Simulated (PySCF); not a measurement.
# C4H11N (tert-butylamine) at 6 levels

Wanted: a comparison of 6 runs (HF/3-21G, HF/def2-SVP, B3LYP/6-31G*, M06-2X/6-31+G*, B3LYP/def2-SVPD, MP2/cc-pVDZ) of C4H11N (tert-butylamine). Input form: a Python script.

The results are computed with PySCF 2.14.0.

### 1 Starting point

C4H11N has 16 atoms, charge 0, and is taken as a singlet. SMILES: `CC(C)(C)N`. The coordinates come from a PBE0-D4/def2-TZVP relaxation. This is one conformer, not always the lowest.

Bond lengths: C1–C2 1.523 Å, C2–C3 1.523 Å, C2–C4 1.530 Å, C2–N5 1.464 Å, C1–H6 1.092 Å, C1–H7 1.094 Å, C1–H8 1.092 Å, C3–H9 1.094 Å, C3–H10 1.092 Å, C3–H11 1.092 Å, C4–H12 1.094 Å, C4–H13 1.094 Å, C4–H14 1.094 Å, N5–H15 1.014 Å, N5–H16 1.014 Å. Some angles: C1–C2–C3 110.0°, C1–C2–C4 109.8°, C1–C2–N5 107.4°, C3–C2–C4 109.8°, C3–C2–N5 107.4°, C4–C2–N5 112.4°, C2–C1–H6 110.3°, C2–C1–H7 110.8°, C2–C1–H8 111.0°, C2–C3–H9 110.8°.

### 2 Energy and forces at HF/3-21G (run 1)

Contents of calc.py:

```python
from pyscf import gto

system = gto.M(
    atom='''
C   -0.239600   0.658600  -1.338700
C   -0.060500   0.097800   0.065900
C    1.355300   0.368900   0.557100
C   -0.325800  -1.408700   0.058800
N   -0.977400   0.822100   0.947900
H   -0.050800   1.733700  -1.344200
H   -1.260100   0.490800  -1.696400
H    0.443500   0.177300  -2.042300
H    1.492100  -0.009500   1.574800
H    1.554700   1.442100   0.564700
H    2.092300  -0.121800  -0.082800
H   -0.212700  -1.824800   1.064200
H    0.365500  -1.938200  -0.603300
H   -1.344000  -1.619200  -0.281400
H   -0.896300   0.471000   1.896000
H   -1.936300   0.660000   0.659900
''',
    verbose=4,
    charge=0,
    max_memory=1860,
    basis='3-21g',
)

hf = system.RHF()
hf.conv_tol = 1e-10
hf.kernel()
if not hf.converged:
    hf = hf.newton().run(hf.mo_coeff, hf.mo_occ)

energy = hf.e_tot
print('E(%s) = %.9f' % ('HF', energy))
grad = hf.nuc_grad_method().kernel()
dip = hf.dip_moment()
pop, q = hf.mulliken_pop()
```

Launch:

```console
$ OMP_NUM_THREADS=1 python calc.py
```

The program printed:

```text
PySCF version 2.14.0

[... 70 lines left out ...]
converged SCF energy = -211.14898979661
[... 12 lines left out ...]
Dipole moment(X, Y, Z, Debye): -0.34403, -1.43140,  0.07064
[... 45 lines left out ...]
pop of  4 N 3pz           0.58696
pop of  5 H 1s            0.46672
pop of  5 H 2s            0.31650
pop of  6 H 1s            0.46960
pop of  6 H 2s            0.34528
pop of  7 H 1s            0.46992
pop of  7 H 2s            0.34183
pop of  8 H 1s            0.46958
pop of  8 H 2s            0.34531
pop of  9 H 1s            0.46671
pop of  9 H 2s            0.31651
pop of  10 H 1s           0.46990
pop of  10 H 2s           0.34185
pop of  11 H 1s           0.46892
pop of  11 H 2s           0.34336
pop of  12 H 1s           0.46782
pop of  12 H 2s           0.33804
pop of  13 H 1s           0.46891
pop of  13 H 2s           0.34336
pop of  14 H 1s           0.45774
pop of  14 H 2s           0.26129
pop of  15 H 1s           0.45774
pop of  15 H 2s           0.26127
 ** Mulliken atomic charges  **
charge of    0C =     -0.50655
charge of    1C =     -0.03169
charge of    2C =     -0.50654
charge of    3C =     -0.53283
charge of    4N =     -0.73426
charge of    5H =      0.21678
charge of    6H =      0.18512
charge of    7H =      0.18825
charge of    8H =      0.18511
charge of    9H =      0.21678
charge of   10H =      0.18825
charge of   11H =      0.18773
charge of   12H =      0.19414
charge of   13H =      0.18773
charge of   14H =      0.28097
charge of   15H =      0.28099
```

Wall time 3.9 s (1 thread of Intel Xeon at 2.70GHz, shared host); peak memory 0.14 GiB.

### 3 Energy and forces at HF/def2-SVP (run 2)

Contents of job.py:

```python
# CC(C)(C)N
from pyscf import gto

molecule = gto.Mole()
molecule.atom = '''
C     -0.239600     0.658600    -1.338700
C     -0.060500     0.097800     0.065900
C      1.355300     0.368900     0.557100
C     -0.325800    -1.408700     0.058800
N     -0.977400     0.822100     0.947900
H     -0.050800     1.733700    -1.344200
H     -1.260100     0.490800    -1.696400
H      0.443500     0.177300    -2.042300
H      1.492100    -0.009500     1.574800
H      1.554700     1.442100     0.564700
H      2.092300    -0.121800    -0.082800
H     -0.212700    -1.824800     1.064200
H      0.365500    -1.938200    -0.603300
H     -1.344000    -1.619200    -0.281400
H     -0.896300     0.471000     1.896000
H     -1.936300     0.660000     0.659900
'''
molecule.basis = 'def2-svp'
molecule.verbose = 3
molecule.max_memory = 1860
molecule.spin = 0
molecule.build()

hf = molecule.RHF()
hf.conv_tol = 1e-10
hf.kernel()
if not hf.converged:
    hf = hf.newton().run(hf.mo_coeff, hf.mo_occ)

e_tot = hf.e_tot
print(f'total energy: {e_tot:.8f} hartree')
grad = hf.nuc_grad_method().kernel()
hf.analyze()
```

Launch:

```console
$ OMP_NUM_THREADS=1 python job.py
```

The program printed:

```text
converged SCF energy = -212.174146670929
[... 13 lines left out ...]
MO #4   energy= -11.2125726648368  occ= 2
[... 10 lines left out ...]
MO #15  energy= -0.546460464595446 occ= 2
[... 10 lines left out ...]
MO #26  energy= 0.241980356601445  occ= 0
[... 10 lines left out ...]
MO #37  energy= 0.565419135509081  occ= 0
[... 10 lines left out ...]
MO #48  energy= 0.892274846011524  occ= 0
[... 10 lines left out ...]
MO #59  energy= 0.993790946557753  occ= 0
[... 10 lines left out ...]
MO #70  energy= 1.53268052484128   occ= 0
[... 10 lines left out ...]
MO #81  energy= 2.02622208110279   occ= 0
[... 10 lines left out ...]
MO #92  energy= 2.23802021856435   occ= 0
[... 10 lines left out ...]
MO #103 energy= 2.68847722381312   occ= 0
[... 10 lines left out ...]
MO #114 energy= 3.12909933719612   occ= 0
[... 10 lines left out ...]
MO #125 energy= 3.82832009393457   occ= 0
[... 17 lines left out ...]
Dipole moment(X, Y, Z, Debye): -0.31758, -1.24176,  0.07738
```

It took 21 s on 1 thread of Intel Xeon at 2.70GHz, shared host; peak memory 0.35 GiB.

### 4 Energy and forces at B3LYP/6-31G(d) (Cartesian functions) (run 3)

Contents of run.py:

```python
import pyscf.grad
from pyscf import gto, dft

mol = gto.Mole()
mol.atom = [
    ('C', (-0.239600, 0.658600, -1.338700)),
    ('C', (-0.060500, 0.097800, 0.065900)),
    ('C', (1.355300, 0.368900, 0.557100)),
    ('C', (-0.325800, -1.408700, 0.058800)),
    ('N', (-0.977400, 0.822100, 0.947900)),
    ('H', (-0.050800, 1.733700, -1.344200)),
    ('H', (-1.260100, 0.490800, -1.696400)),
    ('H', (0.443500, 0.177300, -2.042300)),
    ('H', (1.492100, -0.009500, 1.574800)),
    ('H', (1.554700, 1.442100, 0.564700)),
    ('H', (2.092300, -0.121800, -0.082800)),
    ('H', (-0.212700, -1.824800, 1.064200)),
    ('H', (0.365500, -1.938200, -0.603300)),
    ('H', (-1.344000, -1.619200, -0.281400)),
    ('H', (-0.896300, 0.471000, 1.896000)),
    ('H', (-1.936300, 0.660000, 0.659900)),
]
mol.basis = '6-31g*'
mol.max_memory = 1860
mol.cart = True
mol.verbose = 4
mol.spin = 0
mol.build()

myscf = dft.RKS(mol)
myscf.xc = 'b3lyp'
myscf.grids.level = 5
myscf.conv_tol = 1e-10
myscf.kernel()
if not myscf.converged:
    myscf = myscf.newton().run(myscf.mo_coeff, myscf.mo_occ)

e_final = myscf.e_tot
print(f'total energy: {e_final:.8f} hartree')
grad = myscf.Gradients().kernel()
myscf.analyze()
```

Launch:

```console
$ OMP_NUM_THREADS=1 python run.py
```

The program printed:

```text
PySCF version 2.14.0

[... 103 lines left out ...]
Two-electron Energy =                  269.901653627483881
[... 10 lines left out ...]
MO #7   energy= -0.75879314888925  occ= 2
[... 8 lines left out ...]
MO #16  energy= -0.372971761767516 occ= 2
[... 8 lines left out ...]
MO #25  energy= 0.140508540898417  occ= 0
[... 8 lines left out ...]
MO #34  energy= 0.257363010927733  occ= 0
[... 8 lines left out ...]
MO #43  energy= 0.672478121461339  occ= 0
[... 8 lines left out ...]
MO #52  energy= 0.903999273791998  occ= 0
[... 8 lines left out ...]
MO #61  energy= 1.00149855566523   occ= 0
[... 8 lines left out ...]
MO #70  energy= 1.73788569447734   occ= 0
[... 8 lines left out ...]
MO #79  energy= 2.1532669743444    occ= 0
[... 8 lines left out ...]
MO #88  energy= 2.6040619830204    occ= 0
[... 8 lines left out ...]
MO #97  energy= 4.6550428436637    occ= 0
[... 77 lines left out ...]
pop of  5  H 1s           0.88859
pop of  5  H 2s           0.00805
pop of  6  H 1s           0.90442
pop of  6  H 2s           0.00653
pop of  7  H 1s           0.89908
pop of  7  H 2s           0.00662
pop of  8  H 1s           0.90444
pop of  8  H 2s           0.00653
pop of  9  H 1s           0.88859
pop of  9  H 2s           0.00805
pop of  10  H 1s          0.89908
pop of  10  H 2s          0.00661
pop of  11  H 1s          0.90383
pop of  11  H 2s          0.00698
pop of  12  H 1s          0.89989
pop of  12  H 2s          0.00684
pop of  13  H 1s          0.90383
pop of  13  H 2s          0.00698
pop of  14  H 1s          0.79999
pop of  14  H 2s          0.01072
pop of  15  H 1s          0.79998
pop of  15  H 2s          0.01074
 ** Mulliken atomic charges  **
charge of    0C =     -0.29734
charge of    1C =      0.15966
charge of    2C =     -0.29732
charge of    3C =     -0.30868
charge of    4N =     -0.47995
charge of    5H =      0.10336
charge of    6H =      0.08905
charge of    7H =      0.09431
charge of    8H =      0.08904
charge of    9H =      0.10336
charge of   10H =      0.09430
charge of   11H =      0.08920
charge of   12H =      0.09328
charge of   13H =      0.08920
charge of   14H =      0.18929
charge of   15H =      0.18928
Dipole moment(X, Y, Z, Debye): -0.34447, -1.17288,  0.11053
```

It took 66 s on 1 thread of Intel Xeon at 2.70GHz, shared host; peak memory 1 GiB.

Runs 4 to 5 aren't shown in full; the table further down has their settings and results.

### 5 Energy and gradient at MP2/cc-pVDZ (run 6)

Contents of run.py:

```python
from pyscf import gto, mp

system = gto.M(
    atom='''
C     -0.452778     1.244574    -2.529776
C     -0.114328     0.184815     0.124533
C      2.561146     0.697120     1.052766
C     -0.615673    -2.662057     0.111116
N     -1.847018     1.553544     1.791271
H     -0.095998     3.276218    -2.540170
H     -2.381244     0.927478    -3.205731
H      0.838094     0.335048    -3.859388
H      2.819660    -0.017952     2.975941
H      2.937957     2.725174     1.067128
H      3.953874    -0.230169    -0.156469
H     -0.401945    -3.448372     2.011047
H      0.690695    -3.662667    -1.140072
H     -2.539792    -3.059845    -0.531769
H     -1.693762     0.890061     3.582921
H     -3.659077     1.247219     1.247030
''',
    spin=0,
    max_memory=1860,
    verbose=4,
    unit='bohr',
    basis='cc-pvdz',
)

mf = system.RHF()
mf.conv_tol = 1e-10
mf.kernel()
if not mf.converged:
    mf = mf.newton().run(mf.mo_coeff, mf.mo_occ)

pt = mp.MP2(mf, frozen=5).run()
etot = pt.e_tot
print('E = %.10f Eh' % etot)
grad = pt.nuc_grad_method().kernel()
mf.analyze()
```

Launch:

```console
$ OMP_NUM_THREADS=1 python run.py
```

The program printed:

```text
PySCF version 2.14.0

[... 101 lines left out ...]
MO #5   energy= -11.2125549854825  occ= 2
[... 11 lines left out ...]
MO #17  energy= -0.508267351104748 occ= 2
[... 11 lines left out ...]
MO #29  energy= 0.293319966069944  occ= 0
[... 11 lines left out ...]
MO #41  energy= 0.669251620733704  occ= 0
[... 11 lines left out ...]
MO #53  energy= 0.921164845485055  occ= 0
[... 11 lines left out ...]
MO #65  energy= 1.21981944000854   occ= 0
[... 11 lines left out ...]
MO #77  energy= 1.7048675744543    occ= 0
[... 11 lines left out ...]
MO #89  energy= 2.02272835627937   occ= 0
[... 11 lines left out ...]
MO #101 energy= 2.3428217922494    occ= 0
[... 11 lines left out ...]
MO #113 energy= 2.7815562219565    occ= 0
[... 11 lines left out ...]
MO #125 energy= 3.48074370063052   occ= 0
[... 105 lines left out ...]
pop of  11 H 2py          0.00041
pop of  11 H 2pz          0.00150
pop of  12 H 1s           0.91637
pop of  12 H 2s           0.00701
pop of  12 H 2px          0.00072
pop of  12 H 2py          0.00062
pop of  12 H 2pz          0.00069
pop of  13 H 1s           0.92041
pop of  13 H 2s           0.00728
pop of  13 H 2px          0.00159
pop of  13 H 2py          0.00017
pop of  13 H 2pz          0.00020
pop of  14 H 1s           0.80379
pop of  14 H 2s           0.00932
pop of  14 H 2px          0.00031
pop of  14 H 2py          0.00168
pop of  14 H 2pz          0.00229
pop of  15 H 1s           0.80378
pop of  15 H 2s           0.00932
pop of  15 H 2px          0.00220
pop of  15 H 2py          0.00175
pop of  15 H 2pz          0.00032
 ** Mulliken atomic charges  **
charge of    0C =     -0.24340
charge of    1C =      0.20220
charge of    2C =     -0.24338
charge of    3C =     -0.25422
charge of    4N =     -0.49828
charge of    5H =      0.08371
charge of    6H =      0.07020
charge of    7H =      0.07438
charge of    8H =      0.07019
charge of    9H =      0.08371
charge of   10H =      0.07437
charge of   11H =      0.07035
charge of   12H =      0.07459
charge of   13H =      0.07035
charge of   14H =      0.18261
charge of   15H =      0.18262
Dipole moment(X, Y, Z, Debye): -0.32434, -1.14095,  0.09848
```

It took 57 s on 1 thread of Intel Xeon at 2.70GHz, shared host; peak memory 1.2 GiB.

### 6 All runs side by side

```tsv
run	level	Cartesian functions	integration grid	energy (Eh)	dipole moment (D) of the reference	HOMO energy (eV)	LUMO energy (eV)	wall time
1	HF/3-21G	no	–	-211.148990	1.47	-10.05	6.45	3.9 s
2	HF/def2-SVP	no	–	-212.174147	1.28	-10.45	4.39	21 s
3	B3LYP/6-31G* (Cartesian functions)	yes	5	-213.802470	1.23	-6.18	1.89	66 s
4	M06-2X/6-31+G* (spherical functions)	no	5	-213.692533	1.35	-8.26	0.57	2 min
5	B3LYP/def2-SVPD	no	5	-213.670633	1.22	-6.66	0.25	2.9 min
6	MP2/cc-pVDZ	no	–	-213.102700	1.19	-10.39	4.60	57 s
```

### 7 Summary of results

| quantity | value |
| --- | --- |
| run 6: total energy | -213.10270 Eh |
| run 6: dipole moment (Hartree–Fock density) | 1.19 D |
| run 6: HOMO energy (Hartree–Fock orbitals) | -10.39 eV |
| run 6: LUMO energy (Hartree–Fock orbitals) | 4.60 eV |
| run 6: HOMO–LUMO gap (Hartree–Fock orbitals) | 14.99 eV |
| run 6: correlation energy (5 core orbitals frozen) | -761.0 mEh |
| run 6: largest force on an atom | 0.750 eV/Å |

Over runs 1, 2, 3, 4, 5 the dipole moment (its size) runs from 1.22 D (B3LYP/def2-SVPD) to 1.47 D (HF/3-21G). The two ends differ in method and basis. Over runs 1, 2, 3, 4, 5 the HOMO–LUMO gap runs from 6.91 eV (B3LYP/def2-SVPD) to 16.50 eV (HF/3-21G). Totals of different functionals can't be ranked against each other. All runs together took 7.4 min, the longest 2.9 min.
